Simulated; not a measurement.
A nudged elastic band was laid between two geometries of H$_{3}$OSi$_{2}$ (6 atoms, charge 1, multiplicity 1).

All numbers below come from RKS CAM-B3LYP-D4/def2-SVP.

```json
{
  "movable images": "7",
  "climbing image": "yes",
  "spring": "5.0 eV/Å²",
  "optimiser": "quadratic models (default)",
  "start path": "IDPP",
  "force threshold": "0.05 eV/Å",
  "iteration limit": "60",
  "end points": "relaxed"
}
```

Image 0:

```xyz
6
Properties=species:S:1:pos:R:3
O -0.706 -0.636 -0.258
Si 0.262 -1.737 0.791
Si 0.631 0.519 0.247
H -1.519 -0.674 -0.798
H 1.344 0.914 -0.984
H -0.011 1.614 1.002
```

Image 8:

```xyz
6
Properties=species:S:1:pos:R:3
O -0.707 -0.635 -0.258
Si 0.262 -1.736 0.790
Si 0.631 0.519 0.247
H -1.520 -0.673 -0.798
H -0.010 1.613 1.003
H 1.343 0.913 -0.985
```

(1) What changes between the two ends?

(2) What energy profile does the band end with?

(3) What is the geometry of the highest image?

(4) What are the harmonic wavenumbers there?

Answers

(1) No bond is made or broken. The dihedral O1–Si2–Si3–H5 goes from -85 to 85°. The two ends are copies of one structure, up to a mirror image or an exchange of like atoms.

(2) The forces met the threshold. The highest image is number 4 of 0 to 8, 18.9 kcal/mol above the ends, which have the same energy within 2 meV. A vibrational analysis at the climbing image gives one clearly imaginary mode, 103i cm⁻¹: a first-order saddle point. Limits of this set-up: the dipole of an ion depends on the origin.

| image | path coordinate (Å) | energy (kcal/mol) | dihedral O1–Si2–Si3–H5 (°) |
| --- | --- | --- | --- |
| 0 | 0.00 | 0.0 | -85 |
| 1 | 0.71 | 9.9 | -97 |
| 2 | 1.41 | 17.0 | -109 |
| 3 | 2.12 | 18.5 | -143 |
| 4 | 2.82 | 18.9 | 180 |
| 5 | 3.52 | 18.5 | 143 |
| 6 | 4.22 | 17.0 | 109 |
| 7 | 4.92 | 9.8 | 97 |
| 8 | 5.62 | 0.0 | 85 |

(3) 
```xyz
6
Properties=species:S:1:pos:R:3:forces:R:3
O -1.220 -1.070 0.560 -0.01 0.01 0.01
Si 0.091 -1.644 -0.227 0.01 0.00 0.00
Si 0.880 0.872 -0.393 0.00 -0.01 -0.01
H -1.953 -1.603 0.910 0.00 -0.01 0.00
H 2.116 1.435 -1.006 0.00 0.00 0.00
H 0.086 2.009 0.156 0.00 0.00 0.00
```

(4) 103i, 135, 253, 377, 402, 580, 637, 937, 968, 2240, 2275, 3811 cm⁻¹.

Time of the run: 5.4 min on 1 thread of Arm Neoverse V1, on a shared host, peak memory 0.13 GiB.
